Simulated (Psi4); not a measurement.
# AlH2ClF− (SMILES [F][AlH2-][Cl]) at CCSD/def2-TZVP

What is the vertical ionisation energy of AlH2ClF− at CCSD/def2-TZVP? The job is set up through an ASE script.

The results are computed with Psi4 1.11.

1 further run of the same task is left out (set aside as unsound or not needed).

## 1. The system as given

AlH2ClF−: 5 atoms, total charge -1, spin state singlet. SMILES: `[F][AlH2-][Cl]`. The shape comes from GFN2-xTB, which is rough for such elements, and wasn't checked as a minimum.

Bond lengths: F1–Al2 1.693 Å, Al2–Cl3 2.112 Å, Al2–H4 1.585 Å, Al2–H5 1.585 Å. Angles: F1–Al2–Cl3 110.6°, F1–Al2–H4 109.3°, F1–Al2–H5 109.3°, Cl3–Al2–H4 107.1°, Cl3–Al2–H5 107.2°, H4–Al2–H5 113.5°.

## 2. The energy at CCSD/def2-TZVP

run_ase.py reads:

```python
import numpy as np
from ase.calculators.psi4 import Psi4
from ase import Atoms

a = Atoms(['F', 'Al', 'Cl', 'H', 'H'], positions=[
    [-1.193270, 0.114160, 1.228710],
    [-0.086940, 0.062310, -0.052380],
    [1.653880, -0.992940, 0.511330],
    [-0.732650, -0.721820, -1.269020],
    [0.358980, 1.538300, -0.418630],
])
calc = Psi4(atoms=a, method='ccsd', basis='def2-TZVP', memory='1600MB', num_threads=1, charge=-1, multiplicity=1, label='calc')
calc.psi4.set_options({'puream': True, 'e_convergence': 1e-09, 'd_convergence': 1e-08, 'scf_type': 'pk', 'num_frozen_docc': 11})
a.calc = calc

print(f'energy: {a.get_potential_energy():.6f} eV')
```

Command:

```console
python run_ase.py
```

calc.dat:

```text
[...]
  Running in c1 symmetry.
[...]
  Nuclear repulsion =  136.186831918029270
[...]
  Multiplicity = 1
[...]
  Nalpha       = 21
  Nbeta        = 21
[...]
    Number of basis functions: 117
[...]
   @RHF iter   1:  -802.20938917154183   -9.35377e-01   3.82718e-03 ADIIS/DIIS
[...]
   @RHF iter  11:  -802.27922165773521   -1.59162e-12   2.19384e-09 DIIS
[...]
    Orbital Energies [Eh]
    ---------------------
    Doubly Occupied:
       1A   -104.610548     2A    -58.255500     3A    -26.035568
       4A    -10.341799     5A     -7.808429     6A     -7.807865
       7A     -7.807840     8A     -4.669845     9A     -2.986319
      10A     -2.985249    11A     -2.984531    12A     -1.320962
      13A     -0.877103    14A     -0.467953    15A     -0.413369
      16A     -0.413144    17A     -0.356104    18A     -0.282638
      19A     -0.278213    20A     -0.257037    21A     -0.206761
[...]
  @RHF Final Energy:  -802.27922165773521
   => Energetics <=
    Nuclear Repulsion Energy =            136.1868319180292701
    One-Electron Energy =               -1394.5985548567359729
    Two-Electron Energy =                 456.1325012809713826
    Total Energy =                       -802.2792216577352065
[...]
 Multipole Moments:
 ------------------------------------------------------------------------------------
     Multipole            Electronic (a.u.)      Nuclear  (a.u.)        Total (a.u.)
 ------------------------------------------------------------------------------------
 L = 1.  Multiply by 2.5417464519 to convert [e a0] to [Debye]
 Dipole X            :          0.7742771           -0.3016803            0.4725968
 Dipole Y            :         -1.5800228            1.1788608           -0.4011620
 Dipole Z            :          3.2046687           -2.7421453            0.4625234
 Magnitude           :                                                    0.7734381
[...]
      * MP2 total energy                      = -802.815648544561782
[...]
      * CCSD total energy                     = -802.846890951167325
```

On the terminal:

```text
energy: -21846.576668 eV
```

Wall time 35 s (1 thread of Intel Xeon 6975P-C (Granite Rapids), shared host); peak memory 1.5 GiB.

## 3. Doublet neutral AlH2ClF

run_ase.py reads:

```python
import numpy as np
from ase.calculators.psi4 import Psi4
from ase import Atoms

mol = Atoms(['F', 'Al', 'Cl', 'H', 'H'], positions=[
    [-1.193270, 0.114160, 1.228710],
    [-0.086940, 0.062310, -0.052380],
    [1.653880, -0.992940, 0.511330],
    [-0.732650, -0.721820, -1.269020],
    [0.358980, 1.538300, -0.418630],
])
calc = Psi4(atoms=mol, method='ccsd', basis='def2-TZVP', memory='1600MB', num_threads=1, charge=0, multiplicity=2, label='calc', reference='uhf')
calc.psi4.set_options({'puream': True, 'e_convergence': 1e-09, 'd_convergence': 1e-08, 'scf_type': 'pk', 'num_frozen_docc': 11, 'maxiter': 200})
mol.calc = calc

print(f'energy: {mol.get_potential_energy():.6f} eV')
```

Command:

```console
python run_ase.py
```

calc.dat:

```text
[...]
  Running in c1 symmetry.
[...]
  Nuclear repulsion =  136.186831918029270
[...]
  Multiplicity = 2
[...]
  Nalpha       = 21
  Nbeta        = 20
[...]
    Number of basis functions: 117
[...]
   @UHF iter   1:  -802.02625631132992   -7.52245e-01   3.74412e-03 ADIIS/DIIS
[...]
   @UHF iter  19:  -802.10907243222107   -2.09184e-11   5.12709e-09 DIIS
[...]
   @S^2 Observed:                8.168939410E-01
[...]
    Orbital Energies [Eh]
    ---------------------
    Alpha Occupied:
       1A   -104.813700     2A    -58.522123     3A    -26.241759
       4A    -10.543386     5A     -8.011039     6A     -8.009362
       7A     -8.008922     8A     -4.935331     9A     -3.255119
      10A     -3.249989    11A     -3.249167    12A     -1.523253
      13A     -1.075652    14A     -0.704912    15A     -0.632979
      16A     -0.631000    17A     -0.609712    18A     -0.585161
      19A     -0.511958    20A     -0.466447    21A     -0.461428
    Alpha Virtual:
      22A      0.108746    23A      0.111980    24A      0.158928
      25A      0.174403    26A      0.202334    27A      0.248968
[...]
  @UHF Final Energy:  -802.10907243222107
   => Energetics <=
    Nuclear Repulsion Energy =            136.1868319180292701
    One-Electron Energy =               -1385.3385703300671139
    Two-Electron Energy =                 447.0426659798168885
    Total Energy =                       -802.1090724322210690
  UHF NO Occupations:
  HONO-2 :   19  A 1.9988959
  HONO-1 :   20  A 1.9672617
[...]
 Multipole Moments:
 ------------------------------------------------------------------------------------
     Multipole            Electronic (a.u.)      Nuclear  (a.u.)        Total (a.u.)
 ------------------------------------------------------------------------------------
 L = 1.  Multiply by 2.5417464519 to convert [e a0] to [Debye]
 Dipole X            :          0.1257584           -0.3016803           -0.1759219
 Dipole Y            :         -0.6337406            1.1788608            0.5451202
 Dipole Z            :          1.4738272           -2.7421453           -1.2683181
 Magnitude           :                                                    1.3916664
[...]
      * MP2 total energy                      = -802.629003184088560
[...]
      * CCSD total energy                     = -802.660508950423036
```

Standard output:

```text
energy: -21841.504956 eV
```

It took 2.3 min on 1 thread of Intel Xeon 6975P-C (Granite Rapids), shared host; peak memory 1.5 GiB.

## 4. What came out

At CCSD/def2-TZVP, 11 core orbitals frozen:

| quantity | value |
| --- | --- |
| singlet AlH2ClF−: total energy | -802.84689 Eh |
| singlet AlH2ClF−: HOMO energy (Hartree–Fock orbitals) | -5.63 eV |
| singlet AlH2ClF−: LUMO energy (Hartree–Fock orbitals) | 8.34 eV |
| singlet AlH2ClF−: HOMO–LUMO gap (to an unbound level, set by the basis) | 13.97 eV |
| singlet AlH2ClF−: correlation energy (11 core orbitals frozen) | -567.7 mEh |
| singlet AlH2ClF−: T1 diagnostic | 0.009 |
| doublet neutral AlH2ClF: total energy | -802.66051 Eh |
| doublet neutral AlH2ClF: HOMO energy (Hartree–Fock orbitals) (highest over α and β) | -11.80 eV |
| doublet neutral AlH2ClF: LUMO energy (Hartree–Fock orbitals) (lowest over α and β) | -3.65 eV |
| doublet neutral AlH2ClF: correlation energy (11 core orbitals frozen) | -551.4 mEh |
| doublet neutral AlH2ClF: ⟨S²⟩ of the reference determinant | 0.817 |
| doublet neutral AlH2ClF: T1 diagnostic | 0.038 |
| vertical detachment energy (to the doublet neutral) | 5.072 eV |

The vertical ionisation energy comes to 5.07 eV (489 kJ/mol).
